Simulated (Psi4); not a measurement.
# AlFH2 (AlH2F), step by step

Wanted: a structure relaxation (SVWN-RPA/def2-SVP), then the harmonic vibrations, then the energy (MP2-F12/cc-pVDZ-F12) of AlFH2 (AlH2F). 

The results are computed with Psi4 1.11.

## (1) The system as given

AlFH2: 4 atoms, total charge 0, spin state singlet. SMILES: `[H][Al]([H])[F]`. The shape comes from GFN2-xTB, which is rough for such elements, and wasn't checked as a minimum. The run starts from this shape.

Bond lengths: Al1–F4 1.642 Å, Al1–H2 1.528 Å, Al1–H3 1.528 Å. Angles: H2–Al1–F4 119.2°, H3–Al1–F4 119.2°, H2–Al1–H3 121.7°.

## (2) A structure relaxation at SVWN-RPA/def2-SVP (density fitting) (run 1)

File input.dat:

```
memory 1600 mb

molecule mol {
  Al
  H 1 R2
  H 1 R3 2 A3
  F 1 R4 3 A4 2 D4

  R2 = 1.528203
  R3 = 1.527914
  A3 = 121.66971
  R4 = 1.641747
  A4 = 119.16461
  D4 = -179.82005
  symmetry c1
}

set {
  geom_maxiter 60
}

e = opt('svwn/def2-SVP')
```

Started as:

```
$ psi4 input.dat output.dat -n 1
```

output.dat:

```text
Psi4 1.11 release

gradient() will perform analytic gradient computation.

   => Loading Basis Set <=

    Name: DEF2-SVP
    Role: ORBITAL
    Keyword: BASIS

         ---------------------------------------------------------
                                   SCF
                              RKS Reference
                        1 Threads,   1525 MiB Core
         ---------------------------------------------------------

  ==> Geometry <==

    Molecular point group: c1
    Full point group: C1

    Geometry (in Angstrom), charge = 0, multiplicity = 1:

[... 153 lines left out ...]
   @DF-RKS iter  10:  -342.12703873372607   -2.27374e-13   1.59527e-09 DIIS
[... 319 lines left out ...]
   @DF-RKS iter   6:  -342.12955391846367   -3.49780e-09   2.05717e-07 DIIS
[... 239 lines left out ...]
   @DF-RKS iter   4:  -342.12950959599158   -4.83975e-06   7.72373e-06 DIIS
[... 239 lines left out ...]
   @DF-RKS iter   2:  -342.12731240740663    1.62322e-03   1.89136e-03 ADIIS/DIIS
[... 239 lines left out ...]
   @DF-RKS iter   0:  -342.13172492994534   -3.42132e+02   8.13379e-04
[... 219 lines left out ...]
    Weights Tolerance      =       1.00E-15
[... 184 lines left out ...]
	  Convergence Criteria     1.00e-06 *    3.00e-04 *             o    1.20e-03 *             o
[... 4 lines left out ...]
Next Geometry in Ang
	Fragment 1 (Ang)

	   Al   0.0002190243   0.5624571890   0.2795645372
	    H   0.0004944642   0.5622587698   1.8685673710
	    H   0.0004944640   1.8290076209  -0.6800085926
	    F  -0.0005845813  -0.9253807996  -0.4599533535

    Final optimized geometry and variables:
    Molecular point group: c1
    Full point group: C1

    Geometry (in Angstrom), charge = 0, multiplicity = 1:

    AL
    H             1          R2
    H             1          R3      2          A3
    F             1          R4      3          A4      2          D4

    A3        =  127.1414079089
    A4        =  116.4292800078
    D4        =  179.9588561715
    R2        =    1.5889668586
    R3        =    1.5889683200
    R4        =    1.6618073278

    Psi4 run time: 0:00:09.22

[set-up sections that repeat, and orbital energies of the middle runs, are left out above]
```

On the terminal:

```text
Optimizer: Optimization complete!
```

Wall time 11 s (1 thread of Intel Xeon Platinum 8259CL at 2.50GHz (Skylake/Cascade Lake), shared host); peak memory 0.26 GiB.

Step by step:

```csv
step,energy from the first frame kept (eV),largest force (eV/Å)
0,0.0000,0.9568
1,-0.0684,0.2798
2,-0.0672,0.2514
3,-0.0674,0.4166
4,-0.0724,0.1112
5,-0.0731,0.0147
```

After the run. Bond lengths: Al1–F4 1.662 Å, Al1–H2 1.589 Å, Al1–H3 1.589 Å. Angles: H2–Al1–F4 116.4°, H3–Al1–F4 116.4°, H2–Al1–H3 127.1°.

## (3) Vibrational wavenumbers at SVWN-RPA/def2-SVP (density fitting) (run 2)

File alfh2.xyz:

```xyz
4
AlFH2
Al    -0.001520     0.055660    -0.001684
H      1.586518     0.003100     0.011978
H     -0.918344     1.353273    -0.023046
F     -0.790112    -1.407085     0.008431
```

File run.py:

```python
import psi4

psi4.set_memory('1600 MB')
psi4.set_num_threads(1)
psi4.set_output_file('run.log', False)

with open('alfh2.xyz') as f:
    atoms = ''.join(f.readlines()[2:])
geom = psi4.geometry('0 1\n' + atoms + '')

psi4.set_options({
    'basis': 'def2-SVP',
    'reference': 'rks',
    't': 298.15,
    'rotational_symmetry_number': 2,
})

E, wfn = psi4.frequencies('svwn', return_wfn=True)
print('E =', round(E, 9))
print('wavenumbers / cm^-1:', wfn.frequencies().np.round(1))
```

Started as:

```
$ python run.py
```

run.log:

```text
INFO     [psi4.driver.task_planner:259] PLANNING Atomic:  keywords={'REFERENCE': 'RKS', 'ROTATIONAL_SYMMETRY_NUMBER': 2, 'T': 298.15, 'function_kwargs': {}}
[... 179 lines left out ...]
   @DF-RKS iter   6:  -342.12972621712021   -3.45081e-06   7.14120e-06 DIIS
[... 41 lines left out ...]
    Two-Electron Energy =                 213.2387633966305884
[... 299 lines left out ...]
                           Total Energy        Delta E     RMS |[F,P]|
[... 10 lines left out ...]
   @DF-RKS iter   9:  -342.12972627144165   -1.73372e-11   1.37194e-08 DIIS
[... 41 lines left out ...]
    VV10 Nonlocal Energy =                  0.0000000000000000
[... 248 lines left out ...]
    Translational S                         37.530 [cal/(mol K)]      157.025 [J/(mol K)]       0.05980770 [mEh/K] (mol. weight = 47.9956 [u], P = 101325.00 [Pa])
[... 49 lines left out ...]
  Gibbs free energy, G = H - T * S
    Electronic contrib to G beyond E_e       0.000 [kcal/mol]        0.000 [kJ/mol]       0.00000000 [Eh]
    Translational contrib to G              -9.708 [kcal/mol]      -40.620 [kJ/mol]      -0.01547120 [Eh]
    Rotational contrib to G                 -4.707 [kcal/mol]      -19.692 [kJ/mol]      -0.00750043 [Eh]
    Vibrational contrib to G                 9.355 [kcal/mol]       39.140 [kJ/mol]       0.01490768 [Eh]
  Correction G                              -5.060 [kcal/mol]      -21.172 [kJ/mol]      -0.00806396 [Eh]
  Total G, Gibbs energy at  298.15 [K]                                                 -342.13779023 [Eh]
  *** Absolute Gibbs energy, not a free energy of formation ***
```

The script printed:

```text
Warning: used thermodynamics relations inappropriate for low-frequency modes: ['544.1860' '611.7513']
E = -342.129726271
wavenumbers / cm^-1: [ 544.2  611.8  747.3  864.6 1913.  1934.1]
```

It took 14 s on 1 thread of Intel Xeon Platinum 8259CL at 2.50GHz (Skylake/Cascade Lake), shared host; peak memory 0.26 GiB.

## (4) The energy at MP2-F12/cc-pVDZ-F12 (density fitting, density fitting for correlation) (run 3)

File alfh2.dat:

```
memory 1.6 GB

molecule m {
  0 1
  Al
  H 1 R2
  H 1 R3 2 A3
  F 1 R4 2 A4 3 D4

  R2 = 1.588966
  R3 = 1.588969
  A3 = 127.14142
  R4 = 1.661807
  A4 = 116.42932
  D4 = -179.95885
  units angstrom
  symmetry c1
}

set {
  freeze_core true
}

E, wfn = energy("mp2-f12/cc-pVDZ-F12", return_wfn=True)
```

Started as:

```
$ psi4 alfh2.dat alfh2.out -n 1
```

alfh2.out:

```text
Psi4 1.11 release

    SCF Algorithm Type (re)set to DF.

   => Loading Basis Set <=

    Name: CC-PVDZ-F12
    Role: ORBITAL
    Keyword: BASIS

         ---------------------------------------------------------
                                   SCF
                              RHF Reference
                        1 Threads,   1525 MiB Core
         ---------------------------------------------------------

  ==> Geometry <==

    Molecular point group: c1
    Full point group: C1

    Geometry (in Angstrom), charge = 0, multiplicity = 1:

[... 91 lines left out ...]
                           Total Energy        Delta E     RMS |[F,P]|
[... 5 lines left out ...]
   @DF-RHF iter   4:  -342.63435118079144   -1.18441e-04   2.43240e-05 DIIS
[... 4 lines left out ...]
   @DF-RHF iter   9:  -342.63435606815909   -1.30171e-11   6.30101e-09 DIIS
[... 33 lines left out ...]
    One-Electron Energy =                -576.8092766001497012
[... 18 lines left out ...]
 Dipole Z            :         -1.0039468            1.2891292            0.2851824
[... 47 lines left out ...]
	 Correlation Energy        =      -0.3118207627027343 [Eh]
[... 9 lines left out ...]
	 SCS Total Energy          =    -342.9455000765501040 [Eh]
[... 76 lines left out ...]
 ===> Computing F12/3C(FIX) Energy Correction <===

  i   j  |     E_F12(Singlet)     E_F12(Triplet)            E_F12
 ----------------------------------------------------------------------
  7   7  |    -0.002736647527     0.000000000000      -0.002736647527
  7   8  |    -0.007204702958    -0.001196784727      -0.008401487686
  7   9  |    -0.007708919759    -0.001455267786      -0.009164187545
[... 17 lines of this table left out ...]
 12  12  |    -0.002850371738     0.000000000000      -0.002850371738

 ===> DF-MP2-F12/3C(FIX) Energies <===

     RHF Reference Energy:              -342.634356068159
     CABS Singles Correction:            -0.006739524693
     CABS-corrected Reference Energy:   -342.641095592852
     MP2 Correlation Energy:             -0.311820762703
     F12/3C(FIX) Correction Energy:      -0.078669069930
     MP2-F12/3C(FIX) Correlation Energy: -0.390489832633
  Total DF-MP2-F12/3C(FIX) Energy:      -343.031585425485

	total time  =         20 seconds =       0.33 minutes

    Psi4 run time: 0:00:21.72
```

It took 23 s on 1 thread of Intel Xeon Platinum 8259CL at 2.50GHz (Skylake/Cascade Lake), shared host; peak memory 1.2 GiB.

## (5) Summary of results

```
                                                                           quantity             value
                                  run 1, SVWN-RPA/def2-SVP: total energy at the end     -342.12973 Eh
                                            run 1, SVWN-RPA/def2-SVP: dipole moment            1.25 D
                                              run 1, SVWN-RPA/def2-SVP: HOMO energy          -7.86 eV
                                              run 1, SVWN-RPA/def2-SVP: LUMO energy          -2.70 eV
                                            run 1, SVWN-RPA/def2-SVP: HOMO–LUMO gap           5.16 eV
                               run 2, SVWN-RPA/def2-SVP: lowest harmonic wavenumber          544 cm⁻¹
                              run 2, SVWN-RPA/def2-SVP: highest harmonic wavenumber         1934 cm⁻¹
                                        run 2, SVWN-RPA/def2-SVP: zero-point energy       39.6 kJ/mol
run 2, SVWN-RPA/def2-SVP: ideal-gas entropy at 298.15 K (symmetry number 2 as used)  57.7 cal/(mol K)
                                           run 3, MP2-F12/cc-pVDZ-F12: total energy     -343.03159 Eh
                    run 3, MP2-F12/cc-pVDZ-F12: HOMO energy (Hartree–Fock orbitals)         -12.08 eV
                    run 3, MP2-F12/cc-pVDZ-F12: LUMO energy (Hartree–Fock orbitals)           0.49 eV
                  run 3, MP2-F12/cc-pVDZ-F12: HOMO–LUMO gap (Hartree–Fock orbitals)          12.58 eV
            run 3, MP2-F12/cc-pVDZ-F12: correlation energy (6 core orbitals frozen)        -390.5 mEh
```

**Reading.** The optimisation (run 1, SVWN-RPA/def2-SVP) took 6 steps and changed the energy by -0.073 eV. All 6 modes are real, so the shape is a minimum at this level.
